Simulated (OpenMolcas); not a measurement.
# SiH (SMILES [SiH]): levels of theory compared

Wanted: a comparison of 6 runs (U-r2SCAN/6-311G, UB3LYP/6-311G, UM06-2X/6-311G, USVWN5/6-311G, ROMP2/6-311G, ROCCSD(T)/6-311G) of SiH. 

Program for the calculation: OpenMolcas 26.06.

### Step 1. The system as given

The species is SiH (2 atoms), meant as a doublet with charge 0. SMILES: `[SiH]`. The Si1–H2 distance was set to 1.896 Å, away from the relaxed value.

Bond lengths: Si1–H2 1.896 Å.

### Step 2. A single-point energy at U-r2SCAN/6-311G (run 1)

test.inp reads:

```
>>> EXPORT MOLCAS_PRINT=2

&GATEWAY
 BasLib=$CurrDir
 Coord
 2
 angstrom
 Si       0.000000       0.000000      -0.379140
 H        0.000000       0.000000       1.516560
 Basis=6-311G
 Group=NoSym

&SEWARD
 GridInput
 Grid=UltraFine
 End of Grid

&SCF
 UHF
 Spin=2
 KSDFT=2
 1.0 MGGA_X_R2SCAN
 1.0 MGGA_C_R2SCAN
 Thresholds=1e-10 1e-07 1e-07 1e-05
 PrOrbitals=1 1
```

The basis set 6-311G is read from a file made from the Basis Set Exchange's data (not shown).

The run is started by

```console
export MOLCAS_MEM=1860
pymolcas test.inp > test.log
```

The program printed:

```text
--- Start Module: gateway ---
[...]
--- Stop Module: gateway /rc=_RC_ALL_IS_WELL_ ---
--- Start Module: seward ---
[...]
      Basis functions           24
--- Stop Module: seward /rc=_RC_ALL_IS_WELL_ ---
--- Start Module: scf ---
[...]
       Convergence after  44 Iterations
[...]
::    Total KS-DFT energy                            -289.9261489710
[...]
      Total spin, S                                     0.5022490242
[...]
      Total electronic charge=   15.000000
      Total            charge=   -0.000000
[...]
      Dipole Moment (debye):
      Origin of the operator (angstrom)=    0.0000    0.0000   -0.3132
                   X= -1.6749E-10               Y= -5.8607E-12               Z= -6.4631E-01           Total=  6.4631E-01
      Quadrupole Moment (debye*angstrom):
[...]
--- Stop Module: scf /rc=_RC_ALL_IS_WELL_ ---
[...]
```

Wall time 12 s (1 thread of Arm Neoverse V2, shared host); peak memory 0.37 GiB.

### Step 3. The energy at UB3LYP/6-311G (run 2)

test.inp reads:

```
&GATEWAY
  BasLib=$CurrDir
  Coord
  2
  angstrom
  Si       0.000000       0.000000      -0.379140
  H        0.000000       0.000000       1.516560
  Basis=6-311G
  Group=NoSym

&SEWARD
  GridInput
  Grid=UltraFine
  End of Grid

&SCF
  UHF
  Spin=2
  KSDFT=B3LYP
  Thresholds=1e-10 1e-07 1e-07 1e-05
  PrOrbitals=1 1
```

The basis set 6-311G is read from a file made from the Basis Set Exchange's data (not shown).

The run is started by

```console
export MOLCAS_MEM=1860
pymolcas test.inp > test.log
```

The program printed:

```text
--- Start Module: gateway ---
[...]
--- Stop Module: gateway /rc=_RC_ALL_IS_WELL_ ---
--- Start Module: seward ---
[...]
      Basis functions           24
--- Stop Module: seward /rc=_RC_ALL_IS_WELL_ ---
--- Start Module: scf ---
[...]
       Convergence after  12 Iterations
[...]
::    Total KS-DFT energy                            -289.9854748183
[...]
      Total spin, S                                     0.5008891466
[...]
      Total electronic charge=   15.000000
      Total            charge=   -0.000000
[...]
      Dipole Moment (debye):
      Origin of the operator (angstrom)=    0.0000    0.0000   -0.3132
                   X= -1.3425E-15               Y=  5.9444E-16               Z= -8.1608E-01           Total=  8.1608E-01
      Quadrupole Moment (debye*angstrom):
[...]
--- Stop Module: scf /rc=_RC_ALL_IS_WELL_ ---
[...]
```

It took 3.9 s on 1 thread of Arm Neoverse V2, shared host; peak memory 0.37 GiB.

Runs 3 to 4 aren't shown in full; the table further down has their settings and results.

### Step 4. The energy at ROMP2/6-311G (run 5)

test.inp reads:

```
>>> EXPORT MOLCAS_PRINT=2

&gateway
 baslib=$CurrDir
 coord
 2
 angstrom
 Si       0.000000       0.000000      -0.379140
 H        0.000000       0.000000       1.516560
 basis=6-311G
 group=NoSym

&seward

&scf
 uhf
 spin=2
 thresholds=1e-10 1e-07 1e-07 1e-05
 prorbitals=1 1

&rasscf
 fileorb=$Project.UnaOrb
 spin=2
 nactel=1 0 0
 inactive=7
 ras2=1
 outorbitals=Canonical
 orblisting=Nothing

&caspt2
 ipea=0.0
 frozen=5
```

The basis set 6-311G is read from a file made from the Basis Set Exchange's data (not shown).

The run is started by

```console
export MOLCAS_MEM=1860
pymolcas test.inp > test.log
```

The program printed:

```text
--- Start Module: gateway ---
[...]
--- Stop Module: gateway /rc=_RC_ALL_IS_WELL_ ---
[...]
      Basis functions           24
[...]
       Convergence after  14 Iterations
[...]
::    Total SCF energy                               -289.3923933212
[...]
      Total spin, S                                     0.5126547398
[...]
--- Start Module: rasscf ---
[...]
      Number of active orbitals                  1
[...]
      Spin quantum number                      0.5
[...]
      Active orbitals                            1
[...]
      Number of CSFs                             1
[...]
      Number of root(s) required                 1
[...]
      Convergence after  7 iterations
[...]
      printout of CI-coefficients larger than  0.05 for root  1
      energy=    -289.391306
      conf/sym  1     Coeff  Weight
             1  u   1.00000 1.00000
      Natural orbitals and occupation numbers for root  1
      sym 1:   1.000000
      ************************************************************************************************************************
      *                                                    Final results                                                     *
[...]
::    RASSCF root number  1 Total energy:   -289.39130641
[...]
      Total electronic charge=   15.000000
      Total            charge=   -0.000000
[...]
      Dipole Moment (debye):
      Origin of the operator (angstrom)=    0.0000    0.0000   -0.3132
                   X=  7.6655E-08               Y= -3.8643E-09               Z= -9.1550E-01           Total=  9.1550E-01
      Quadrupole Moment (debye*angstrom):
[...]
--- Stop Module: rasscf /rc=_RC_ALL_IS_WELL_ ---
--- Start Module: caspt2 ---
[...]
 ###    WARNING: User changed nr of frozen orbitals.                         ###
 ###############################################################################
[...]
      E2 (Variational):          -0.0374691818
      Total energy:            -289.4287755967
[...]
      Reference weight:           0.97345
[...]
::    CASPT2 Root  1     Total energy:   -289.42877560
[...]
--- Stop Module: caspt2 /rc=_RC_ALL_IS_WELL_ ---
[...]
```

Wall time 2.3 s (1 thread of Arm Neoverse V2, shared host); peak memory 0.37 GiB.

### Step 5. The energy at ROCCSD(T)/6-311G (run 6)

test.input reads:

```
&GATEWAY
  BasLib=$CurrDir
  Coord
  2
  angstrom
  Si       0.000000       0.000000      -0.379140
  H        0.000000       0.000000       1.516560
  Basis=6-311G
  Group=NoSym

&SEWARD

&SCF
  UHF
  Spin=2
  Thresholds=1e-10 1e-07 1e-07 1e-05
  PrOrbitals=1 1

&RASSCF
  FileOrb=$Project.UnaOrb
  Spin=2
  Nactel=1 0 0
  Inactive=7
  Ras2=1
  OutOrbitals=Canonical
  OrbListing=Nothing

&MOTRA
  JobIph
  Frozen=5

&CCSDT
  CCT
  Triples=3
  Iterations=80
  Accuracy=1e-08
  Extrapolation=5 4
```

The basis set 6-311G is read from a file made from the Basis Set Exchange's data (not shown).

The run is started by

```console
export MOLCAS_MEM=1860
pymolcas test.input > test.log
```

The program printed:

```text
--- Start Module: gateway ---
[...]
--- Stop Module: gateway /rc=_RC_ALL_IS_WELL_ ---
[...]
      Basis functions           24
[...]
       Convergence after  14 Iterations
[...]
::    Total SCF energy                               -289.3923933212
[...]
      Total spin, S                                     0.5126547398
[...]
      Number of active orbitals                  1
[...]
      Spin quantum number                      0.5
[...]
      Active orbitals                            1
[...]
      Number of CSFs                             1
[...]
      Number of root(s) required                 1
[...]
      Convergence after  7 iterations
[...]
      printout of CI-coefficients larger than  0.05 for root  1
      energy=    -289.391306
      conf/sym  1     Coeff  Weight
             1  u   1.00000 1.00000
      Natural orbitals and occupation numbers for root  1
      sym 1:   1.000000
      ************************************************************************************************************************
      *                                                    Final results                                                     *
[...]
::    RASSCF root number  1 Total energy:   -289.39130641
[...]
      Total electronic charge=   15.000000
      Total            charge=   -0.000000
[...]
      Dipole Moment (debye):
      Origin of the operator (angstrom)=    0.0000    0.0000   -0.3132
                   X=  7.6655E-08               Y= -3.8643E-09               Z= -9.1550E-01           Total=  9.1550E-01
      Quadrupole Moment (debye*angstrom):
[...]
--- Start Module: motra ---
[...]
      *** WARNING: Default frozen orbitals is overwritten by user input.
      *** Default values:   2
[...]
--- Stop Module: motra /rc=_RC_ALL_IS_WELL_ ---
--- Start Module: ccsdt ---
[...]
      Convergence after                    18  Iterations
      Total energy (diff) :    -289.44722334       0.00000001
[...]
 METHOD                       : CCSD+T(CCSD)+<T3(1)WT1>+<T3(1)UT2> = CCSD(T)
[...]
       CCSD     =      -289.4472233392526
[...]
--- Stop Module: ccsdt /rc=_RC_ALL_IS_WELL_ ---
[...]
```

Wall time 2.4 s (1 thread of Arm Neoverse V2, shared host); peak memory 0.37 GiB.

### Step 6. Overview of the runs

```
run             level  integration grid  frozen core orbitals  energy (Eh)  dipole moment (D)  HOMO energy (eV)  LUMO energy (eV)  wall time
  1   U-r2SCAN/6-311G         UltraFine                     –  -289.926149               0.65             -4.97             -4.33       12 s
  2     UB3LYP/6-311G         UltraFine                     –  -289.985475               0.82             -5.40             -3.69      3.9 s
  3    UM06-2X/6-311G         UltraFine                     –  -289.933285               0.84             -6.38             -2.59      9.9 s
  4     USVWN5/6-311G         UltraFine                     –  -288.792169               0.58             -4.64             -4.58        3 s
  5      ROMP2/6-311G                 –                     5  -289.428776                  –                 –                 –      2.3 s
  6  ROCCSD(T)/6-311G                 –                     5  -289.447860                  –                 –                 –      2.4 s
```

### Step 7. Outcome

| quantity | value |
| --- | --- |
| run 6: total energy | -289.44786 Eh |
| run 6: (T) correction | -0.64 mEh |

In words: Over runs 1, 2, 3, 4 the dipole moment (its size) runs from 0.58 D (USVWN5/6-311G) to 0.84 D (UM06-2X/6-311G). Totals of different functionals can't be ranked against each other. All runs together took 34 s, the longest 12 s.
